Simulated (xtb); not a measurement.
ClNa, charge -1, doublet, at the geometry of the source list (a state made from the parent by changing its charge; the spin is typed, not shown lowest); GFN-FF (xtb).

Input for xtb:
```
$ xtb mol.xyz --gfnff --chrg -1 --uhf 1 --json

# file mol.xyz
2

Na    -0.68920000    -0.60870000    -0.64730000
Cl     0.68920000     0.60870000     0.64730000
```

Problem. What does xtb print? Leave out banner, timings and long lists.

Solution. 
```
   ID    Z sym.   atoms
    1   11 Na     1
    2   17 Cl     2

           -------------------------------------------------
          |                Calculation Setup                |
           -------------------------------------------------

          ==================== Thresholds ====================
          CN  :   150.00000
          rep :   500.00000
          disp:  2500.00000
          HB1 :   250.00000
          HB2 :   450.00000

          Pauling EN used:
          Z :11  EN :  0.93
          Z :17  EN :  3.16
          electric field strengths (au): 0.000

           -------------------------------------------------
          |           Force Field Initialization            |
           -------------------------------------------------

          distances ...
          ----------------------------------------
          generating topology and atomic info file ...
          pair mat ...
          computing topology distances matrix with Floyd-Warshall algo ...
          making topology EEQ charges ...
          #fragments for EEQ constrain: 1
          ----------------------------------------
          generating topology and atomic info file ...
          pair mat ...
          computing topology distances matrix with Floyd-Warshall algo ...
          making topology EEQ charges ...
          #fragments for EEQ constrain: 1
          rings ...
          # BATM   0
          # H in HB   0

  atom   neighbors  erfCN metchar sp-hybrid imet pi  qest     coordinates
    1  Na      1    0.98   0.01         0    1    0   0.167   -1.302399   -1.150276   -1.223220
    2  Cl      1    0.98   0.00         0    0    0  -1.167    1.302399    1.150276    1.223220

          #atoms :   2
          #bonds :   1
          #angl  :   0
          #tors  :   0
          #nmol  :   1
          #optfrag :   1
           -------------------------------------------------
          |                   G F N - F F                   |
          |          A general generic force-field          |
          |                  Version 1.0.3                  |
           -------------------------------------------------
          Number of HB bonds (bound hydrogen)     0
          Number of HB bonds (unbound hydrogen)   0
          Number of XB bonds                      0

         :::::::::::::::::::::::::::::::::::::::::::::::::::::
         ::                     SUMMARY                     ::
         :::::::::::::::::::::::::::::::::::::::::::::::::::::
         :: total energy              -0.943260152524 Eh    ::
         :: gradient norm              0.061005095562 Eh/a0 ::
         ::.................................................::
         :: bond energy               -0.029585776981 Eh    ::
         :: angle energy               0.000000000000 Eh    ::
         :: torsion energy             0.000000000000 Eh    ::
         :: repulsion energy           0.010605393905 Eh    ::
         :: electrostat energy        -0.923911569939 Eh    ::
         :: dispersion energy         -0.000368199510 Eh    ::
         :: HB energy                  0.000000000000 Eh    ::
         :: XB energy                  0.000000000000 Eh    ::
         :: bonded atm energy          0.000000000000 Eh    ::
         :: external energy            0.000000000000 Eh    ::
         :: add. restraining           0.000000000000 Eh    ::
         :: total charge              -1.000000000000 e     ::
         :::::::::::::::::::::::::::::::::::::::::::::::::::::

           -------------------------------------------------
          |                Property Printout                |
           -------------------------------------------------

molecular dipole:
                 x           y           z       tot (Debye)
 q only:       -1.320      -1.166      -1.239       5.473

           -------------------------------------------------
          | TOTAL ENERGY               -0.943260152524 Eh   |
          | GRADIENT NORM               0.061005095562 Eh/α |
           -------------------------------------------------
########################################################################
[WARNING] Runtime exception occurred
-1- gfnff_setup: Could not read topology file.
########################################################################

normal termination of xtb
```
